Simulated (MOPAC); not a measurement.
# C3H4FN (SMILES FC1=CCN1): PM6-D3

Aim: the adiabatic ionisation energy of C3H4FN at PM6-D3, from 2 runs. 

Program for the calculation: MOPAC 23.2.5.

6 further runs of the same task are left out: 6 set aside as unsound or not needed.

### Step 1. The molecule

C3H4FN has 9 atoms, charge 0, and is taken as a singlet. SMILES: `FC1=CCN1`. All atoms were displaced at random from a relaxed shape. The run starts from this shape.

Bond lengths: F1–C2 1.306 Å, C2–C3 1.358 Å, C3–C4 1.523 Å, C2–N5 1.390 Å, C4–N5 1.497 Å, C3–H6 1.066 Å, C4–H7 1.082 Å, C4–H8 1.085 Å, N5–H9 1.049 Å. Some angles: F1–C2–C3 135.9°, F1–C2–N5 124.6°, C3–C2–N5 99.4°, C2–C3–C4 86.3°, C3–C4–N5 87.9°, C2–N5–C4 86.2°, C2–C3–H6 138.2°, C4–C3–H6 134.6°, C3–C4–H7 114.5°, C3–C4–H8 117.2°.

### Step 2. A structure relaxation at PM6-D3

Input file input.mop:

```
PM6-D3 CYCLES=300 GNORM=0.05 DISP MULLIK PRECISE AUX(PRECISION=6) THREADS=1
C3H4FN, PM6-D3

F      1.068302     1.332220     1.594631
C      0.528365     0.586503     0.668688
C      0.986146    -0.229694    -0.314931
C     -0.476782    -0.454894    -0.673003
N     -0.830608     0.546503     0.381435
H      1.915624    -0.475992    -0.774189
H     -0.853214    -1.439652    -0.427373
H     -0.804366    -0.126697    -1.654391
H     -1.444625     0.207755     1.161133
```

Started as:

```sh
$ mopac input.mop
```

input.out:

```text
MOPAC v23.2.5
PM6-D3 CALCULATION RESULTS
[...]
 *  GNORM      - EXIT WHEN GRADIENT NORM DROPS BELOW 0.050
[...]
           Empirical Formula: C3 H4 N F  =     9 atoms
      MOLECULAR POINT GROUP   :   C1
[...]
 CYCLE:     1 TIME:   0.008 TIME LEFT:  2.00D  GRAD.:   117.452 HEAT:  7.122217
[...]
 CYCLE:    27 TIME:   0.004 TIME LEFT:  2.00D  GRAD.:     0.025 HEAT:  2.346470
[...]
     SCF FIELD WAS ACHIEVED
[...]
                              SUM =          2.34647 KCAL/MOL = FINAL HEAT OF FORMATION
          TOTAL ENERGY            =      -1070.53502 EV
          ELECTRONIC ENERGY       =      -3175.62328 EV
          CORE-CORE REPULSION     =       2105.08826 EV
          COSMO AREA              =        103.23 SQUARE ANGSTROMS
          COSMO VOLUME            =         87.09 CUBIC ANGSTROMS
          GRADIENT NORM           =          0.02468          =       0.00823 PER ATOM
          IONIZATION POTENTIAL    =          9.513233 EV
          HOMO LUMO ENERGIES (EV) =         -9.513  0.586
          NO. OF FILLED LEVELS    =         14
          MOLECULAR WEIGHT        =         73.0697         POINT GROUP:  C1
[...]
                             CARTESIAN COORDINATES
   1    F        1.105401892     1.337441821     1.617805556
   2    C        0.557138955     0.610044440     0.678343423
   3    C        0.972711905    -0.202372587    -0.318852091
   4    C       -0.482964611    -0.487350376    -0.683341749
   5    N       -0.866260069     0.546052345     0.392529093
   6    H        1.882437713    -0.500324356    -0.767761635
   7    H       -0.834157877    -1.509729534    -0.493902155
   8    H       -0.795609351    -0.157614738    -1.687095986
   9    H       -1.499030126     0.248550919     1.127862761
           Empirical Formula: C3 H4 N F  =     9 atoms
      MOLECULAR POINT GROUP   :   C1
[...]
              NET ATOMIC CHARGES AND DIPOLE CONTRIBUTIONS
  ATOM NO.   TYPE          CHARGE      No. of ELECS.   s-Pop       p-Pop
    1          F          -0.111903        7.1119     1.96676     5.14514
    2          C           0.281343        3.7187     1.11722     2.60143
    3          C          -0.373116        4.3731     1.12573     3.24739
    4          C          -0.109036        4.1090     1.10200     3.00703
    5          N          -0.420762        5.4208     1.63192     3.78884
    6          H           0.191013        0.8090     0.80899
    7          H           0.140033        0.8600     0.85997
    8          H           0.162583        0.8374     0.83742
    9          H           0.239846        0.7602     0.76015
 DIPOLE           X         Y         Z       TOTAL
 POINT-CHG.    -0.763    -1.691    -0.872     2.050
 HYBRID         0.047    -0.315     0.809     0.869
 SUM           -0.716    -2.006    -0.063     2.131
[...]
 * JOB ENDED NORMALLY *
[...]
```

Wall time 0.12 s (1 thread of Arm Neoverse N1, shared host).

Steps, from the record of the run:

```csv
step,energy from the first frame kept (eV),largest force (eV/Å)
0,0.0000,3.5175
2,-0.1288,3.1322
4,-0.1699,0.9384
6,-0.1961,0.5239
8,-0.2032,0.1942
10,-0.2055,0.1098
12,-0.2066,0.1404
14,-0.2069,0.0240
16,-0.2070,0.0168
18,-0.2070,0.0109
20,-0.2071,0.0111
22,-0.2071,0.0034
24,-0.2071,0.0024
26,-0.2071,0.0006
```

After the run. Bond lengths: F1–C2 1.309 Å, C2–C3 1.352 Å, C3–C4 1.527 Å, C2–N5 1.453 Å, C4–N5 1.540 Å, C3–H6 1.057 Å, C4–H7 1.097 Å, C4–H8 1.102 Å, N5–H9 1.015 Å. Some angles: F1–C2–C3 137.3°, F1–C2–N5 125.2°, C3–C2–N5 97.4°, C2–C3–C4 89.7°, C3–C4–N5 86.9°, C2–N5–C4 85.6°, C2–C3–H6 138.3°, C4–C3–H6 131.8°, C3–C4–H7 115.9°, C3–C4–H8 115.6°.

### Step 3. The doublet cation: a geometry optimisation at PM6-D3

Input file calc.mop:

```
PM6-D3 UHF DISP CYCLES=300 CHARGE=1 GNORM=0.05 DOUBLET AUX(PRECISION=6) T=10M THREADS=1
optimise of C3H4FN

F 1.105402 1 1.337442 1 1.617806 1
C 0.557139 1 0.610044 1 0.678343 1
C 0.972712 1 -0.202373 1 -0.318852 1
C -0.482965 1 -0.487350 1 -0.683342 1
N -0.866260 1 0.546052 1 0.392529 1
H 1.882438 1 -0.500324 1 -0.767762 1
H -0.834158 1 -1.509730 1 -0.493902 1
H -0.795609 1 -0.157615 1 -1.687096 1
H -1.499030 1 0.248551 1 1.127863 1
```

Started as:

```sh
$ mopac calc.mop
```

calc.out:

```text
MOPAC v23.2.5
PM6-D3 CALCULATION RESULTS
[...]
 *  GNORM      - EXIT WHEN GRADIENT NORM DROPS BELOW 0.050
[...]
           Empirical Formula: C3 H4 N F  =     9 atoms
      MOLECULAR POINT GROUP   :   C1
[...]
 CYCLE:     1 TIME:   0.008 TIME LEFT: 10.00M  GRAD.:   153.953 HEAT:  210.9241
[...]
 CYCLE:    29 TIME:   0.000 TIME LEFT: 10.00M  GRAD.:     0.048 HEAT:  192.0193
[...]
     SCF FIELD WAS ACHIEVED
[...]
                              SUM =        192.01926 KCAL/MOL = FINAL HEAT OF FORMATION
          TOTAL ENERGY            =      -1062.28925 EV
          ELECTRONIC ENERGY       =      -3162.79535 EV
          CORE-CORE REPULSION     =       2100.50610 EV
          COSMO AREA              =        102.72 SQUARE ANGSTROMS
          COSMO VOLUME            =         86.19 CUBIC ANGSTROMS
          GRADIENT NORM           =          0.04752          =       0.01584 PER ATOM
          IONIZATION POTENTIAL    =         16.403944 EV
          ALPHA SOMO LUMO (EV)    =        -16.404 -6.157
          BETA  SOMO LUMO (EV)    =        -17.473 -7.322
          NO. OF ALPHA ELECTRONS  =         14
          NO. OF BETA  ELECTRONS  =         13
          MOLECULAR WEIGHT        =         73.0697         POINT GROUP:  Cs
[...]
                             CARTESIAN COORDINATES
   1    F        1.096504951     1.359423169     1.630478929
   2    C        0.535167773     0.630764783     0.717865401
   3    C        0.970983348    -0.199382145    -0.383566636
   4    C       -0.481215138    -0.506616548    -0.698208120
   5    N       -0.783249966     0.401168542     0.496136868
   6    H        1.912070045    -0.487874124    -0.811356400
   7    H       -0.815893210    -1.561778707    -0.565108564
   8    H       -0.880032382    -0.130559716    -1.669105347
   9    H       -1.657552308     0.690421048     0.921701903
           Empirical Formula: C3 H4 N F  =     9 atoms
      MOLECULAR POINT GROUP   :   Cs
[...]
              NET ATOMIC CHARGES AND DIPOLE CONTRIBUTIONS
  ATOM NO.   TYPE          CHARGE      No. of ELECS.   s-Pop       p-Pop
    1          F           0.029383        6.9706     1.96950     5.00111
    2          C           0.308507        3.6915     1.14950     2.54199
    3          C          -0.066687        4.0667     1.18384     2.88285
    4          C          -0.146029        4.1460     1.12935     3.01668
    5          N          -0.138551        5.1386     1.48257     3.65598
    6          H           0.240319        0.7597     0.75968
    7          H           0.224801        0.7752     0.77520
    8          H           0.224829        0.7752     0.77517
    9          H           0.323429        0.6766     0.67657
 DIPOLE           X         Y         Z       TOTAL
 POINT-CHG.    -2.066    -1.948    -2.406     3.722
 HYBRID        -0.468     0.488     0.660     0.945
 SUM           -2.533    -1.460    -1.746     3.406
[...]
                    (S**2)  =    0.826525
[...]
 * JOB ENDED NORMALLY *
[...]
```

It took 0.14 s on 1 thread of Arm Neoverse N1, shared host.

Steps, from the record of the run:

```csv
step,energy from the first frame kept (eV),largest force (eV/Å)
0,0.0000,4.4358
2,-0.3589,4.0380
4,-0.5909,1.2361
6,-0.7296,0.9674
8,-0.7717,0.9793
10,-0.8024,0.3497
12,-0.8114,0.0995
14,-0.8138,0.0812
16,-0.8173,0.0844
18,-0.8189,0.0590
20,-0.8197,0.0128
22,-0.8198,0.0068
24,-0.8198,0.0046
26,-0.8198,0.0024
28,-0.8198,0.0011
```

After the run. Bond lengths: F1–C2 1.296 Å, C2–C3 1.446 Å, C3–C4 1.517 Å, C2–N5 1.357 Å, C4–N5 1.530 Å, C3–H6 1.073 Å, C4–H7 1.115 Å, C4–H8 1.115 Å, N5–H9 1.014 Å. Some angles: F1–C2–C3 136.8°, F1–C2–N5 129.2°, C3–C2–N5 94.1°, C2–C3–C4 89.2°, C3–C4–N5 84.7°, C2–N5–C4 92.1°, C2–C3–H6 136.2°, C4–C3–H6 134.6°, C3–C4–H7 117.0°, C3–C4–H8 117.0°.

### Step 4. Outcome

At PM6-D3:

| quantity | value |
| --- | --- |
| run 1, PM6-D3: total energy at the end | -39.34144 Eh |
| run 1, PM6-D3: dipole moment | 2.13 D |
| run 1, PM6-D3: HOMO energy | -9.51 eV |
| run 1, PM6-D3: LUMO energy | 0.59 eV |
| run 1, PM6-D3: HOMO–LUMO gap | 10.10 eV |
| run 1, PM6-D3: dispersion energy | -5.09 kJ/mol |
| run 1, PM6-D3: heat of formation | 2.3 kcal/mol |
| doublet cation: total energy at the end | -39.03841 Eh |
| doublet cation: HOMO energy (over α and β) | -16.40 eV |
| doublet cation: LUMO energy (over α and β) | -7.32 eV |
| doublet cation: dispersion energy | -5.02 kJ/mol |
| doublet cation: heat of formation | 192.0 kcal/mol |
| doublet cation: ⟨S²⟩ | 0.827 |
| adiabatic ionisation energy (to the doublet cation, no zero-point term) | 8.225 eV |

**Reading.** The adiabatic ionisation energy (to the doublet cation, no zero-point term) is 8.22 eV (794 kJ/mol). The optimisation (run 1, PM6-D3) took 26 steps and changed the energy by -0.207 eV. The optimisation (doublet cation) took 28 steps and changed the energy by -0.820 eV.
